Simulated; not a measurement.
**AlH5SSi: composite energy at a relaxed geometry in Python**

The task is a composite energy at a relaxed geometry, for AlH5SSi.

All numbers are computed with the Python package of the program. The levels of theory stand in the script.

## (1) The structure

Bond lengths: Al1–S2 2.207 Å, S2–Si3 2.130 Å, Al1–H4 1.572 Å, Al1–H5 1.607 Å, Si3–H6 1.477 Å, Si3–H7 1.428 Å, Si3–H8 1.526 Å. Angles: Al1–S2–Si3 91.5°, S2–Al1–H4 121.4°, S2–Al1–H5 122.6°, H4–Al1–H5 116.1°, S2–Si3–H6 109.4°, S2–Si3–H7 112.3°, S2–Si3–H8 109.4°, H6–Si3–H7 109.2°, H6–Si3–H8 106.1°, H7–Si3–H8 110.3°.

The script holds or builds the structure itself.

## (2) The code

Input file alh5ssi_composite.py:

```python
"""Relax AlH5SSi cheaply, then refine its energy."""

import itertools

import dft as az
from ase.data import atomic_numbers, covalent_radii
import numpy as np

BASIS = "def2-SVP"
XC = "pbe0"
VDW = "d3bj"


def main() -> None:
    molecule = (
        az.Crystal.molecule()
        .atom("Al", (-0.716, 1.0629, -1.1766))
        .atom("S", (0.2755, -0.9049, -1.3084))
        .atom("Si", (0.5781, -0.956, 0.7995))
        .atom("H", (-2.2678, 1.1842, -0.9534))
        .atom("H", (0.0882, 2.4477, -1.3135))
        .atom("H", (1.3159, -2.1838, 1.1607))
        .atom("H", (-0.652, -0.9179, 1.5236))
        .atom("H", (1.4702, 0.2108, 1.2122))
    )

    setup = (
        molecule.calculation()
        .basis(gaussian=BASIS)
        .functional(XC, dispersion=VDW)
    )
    symbols = [site.symbol for site in molecule.cartesian_sites]
    start = np.array([site.position_ang for site in molecule.cartesian_sites], dtype=float)
    summary = setup.relax(force_tolerance=0.01).run(threads=1).report
    end = np.array(summary["positions_ang"])
    # pairs closer than 1.2 times the sum of covalent radii, before or after
    radius = [covalent_radii[atomic_numbers[s]] for s in symbols]
    span = lambda where, i, j: np.linalg.norm(where[i] - where[j])
    bonded = [(i, j) for i, j in itertools.combinations(range(len(symbols)), 2) if min(span(start, i, j), span(end, i, j)) < 1.2 * (radius[i] + radius[j])]
    print("pair        before    after (A)")
    for i, j in bonded:
        print(f"{symbols[i]}{i}-{symbols[j]}{j}".ljust(10), f"{span(start, i, j):8.4f} {span(end, i, j):8.4f}")

    minimum = az.Crystal.molecule()
    for symbol, place in zip(symbols, end):
        minimum = minimum.atom(symbol, place.tolist())
    at_minimum = minimum.calculation()
    # MP2 extrapolated to the basis limit, plus the small-basis difference CCSD(T) - MP2
    level = lambda method, basis: at_minimum.basis(gaussian=basis).correlation(method).run(threads=1).report
    small, large, cluster = level("mp2", "cc-pVDZ"), level("mp2", "cc-pVTZ"), level("ccsd_t", "cc-pVDZ")
    corr = lambda each: (each["free_energy_ev"] - each["reference_energy_ev"]) / 27.211386246
    mp2_limit = (27 * corr(large) - 8 * corr(small)) / 19
    pieces = {"HF / cc-pVTZ": large["reference_energy_ev"] / 27.211386246, "MP2 correlation, DZ-TZ limit": mp2_limit, "CCSD(T) - MP2 / cc-pVDZ": corr(cluster) - corr(small)}
    for name, value in pieces.items():
        print(f"{name:32s} {value:14.6f} Ha")
    print(f"{'sum':32s} {sum(pieces.values()):14.6f} Ha")
    print("T1 diagnostic", round(cluster["correlation"]["coupled_cluster"]["t1_diagnostic"], 4))


if __name__ == "__main__":
    main()
```

## (3) The run

On the command line:

```sh
python alh5ssi_composite.py
```

Standard output:

```text
pair        before    after (A)
Al0-S1       2.2074   2.1871
Al0-H3       1.5725   1.5864
Al0-H4       1.6072   1.5815
S1-Si2       2.1301   2.1555
Si2-H5       1.4773   1.4904
Si2-H6       1.4279   1.4929
Si2-H7       1.5256   1.4927
HF / cc-pVTZ                        -931.391621 Ha
MP2 correlation, DZ-TZ limit          -0.419346 Ha
CCSD(T) - MP2 / cc-pVDZ               -0.060574 Ha
sum                                 -931.871541 Ha
T1 diagnostic 0.0121
```

It took 79 s on 1 thread of Arm Neoverse V1, shared host; peak memory 0.38 GiB.

A comment line of the script is reworded here; the code is as run.

## (4) The relaxation of run 0, step by step

Relaxation path:

```csv
step,E - E(step 1) (eV),largest force component (eV/Å)
1,0.0000,1.6666
2,-0.0848,0.3735
3,-0.0980,0.0608
4,-0.1004,0.0578
5,-0.1022,0.0657
6,-0.1026,0.0755
7,-0.1143,0.1308
8,-0.1264,0.2488
9,-0.1493,0.4927
10,-0.1858,0.5010
11,-0.2532,0.2471
12,-0.2999,0.1003
13,-0.3200,0.1074
14,-0.3321,0.0423
15,-0.3338,0.0110
16,-0.3346,0.0512
17,-0.3347,0.0598
18,-0.3355,0.0405
19,-0.3361,0.0502
20,-0.3363,0.0432
21,-0.3367,0.0216
22,-0.3369,0.0138
23,-0.3369,0.0117
24,-0.3369,0.0064
```

Step 1 is the start.

Before: Bond lengths: Al1–S2 2.207 Å, S2–Si3 2.130 Å, Al1–H4 1.572 Å, Al1–H5 1.607 Å, Si3–H6 1.477 Å, Si3–H7 1.428 Å, Si3–H8 1.526 Å. Angles: Al1–S2–Si3 91.5°, S2–Al1–H4 121.4°, S2–Al1–H5 122.6°, H4–Al1–H5 116.1°, S2–Si3–H6 109.4°, S2–Si3–H7 112.3°, S2–Si3–H8 109.4°, H6–Si3–H7 109.2°, H6–Si3–H8 106.1°, H7–Si3–H8 110.3°.

After: Bond lengths: Al1–S2 2.187 Å, S2–Si3 2.156 Å, Al1–H4 1.586 Å, Al1–H5 1.581 Å, Si3–H6 1.490 Å, Si3–H7 1.493 Å, Si3–H8 1.493 Å. Angles: Al1–S2–Si3 100.1°, S2–Al1–H4 118.4°, S2–Al1–H5 116.7°, H4–Al1–H5 124.9°, S2–Si3–H6 106.5°, S2–Si3–H7 111.3°, S2–Si3–H8 111.3°, H6–Si3–H7 109.5°, H6–Si3–H8 109.5°, H7–Si3–H8 108.8°.

Run 0 is this relaxation; the runs after it count from 1.

## (5) Run by run

From the records of these 3 runs:

| run | basis | method | energy (eV) | iterations in all | CPU time (s) |
| --- | --- | --- | --- | --- | --- |
| 1 | cc-pVDZ | mp2 | -25351.3955 | 11 | 1.1 |
| 2 | cc-pVTZ | mp2 | -25354.9171 | 14 | 4.5 |
| 3 | cc-pVDZ | ccsd_t | -25353.0438 | 16 | 2.9 |

## (6) Summary of results

| quantity | value |
| --- | --- |
| T1 diagnostic | 0.0121 |
| composite energy | -931.871541 Ha |
| runs compared | 3 |

What this shows: In CPU time, run 2 cost about 4.2 times as much as run 1. A T1 diagnostic under about 0.02 supports a single-reference treatment, as here. Run 0: After 23 moves the largest shift is 1.529 Å, of atom 5 (H). So large a move can change the bonding: the results belong to the relaxed structure. Caveats:
- The sum leaves out core correlation, relativity, the Hartree-Fock basis error and zero-point energy; a DZ-TZ extrapolation is rough.
- Inner cores stay frozen, so this is valence correlation.
- For Al to Cl the sets with a tight d function, cc-pV(X+d)Z, are usual.
- An extrapolation from small basis sets is rough.
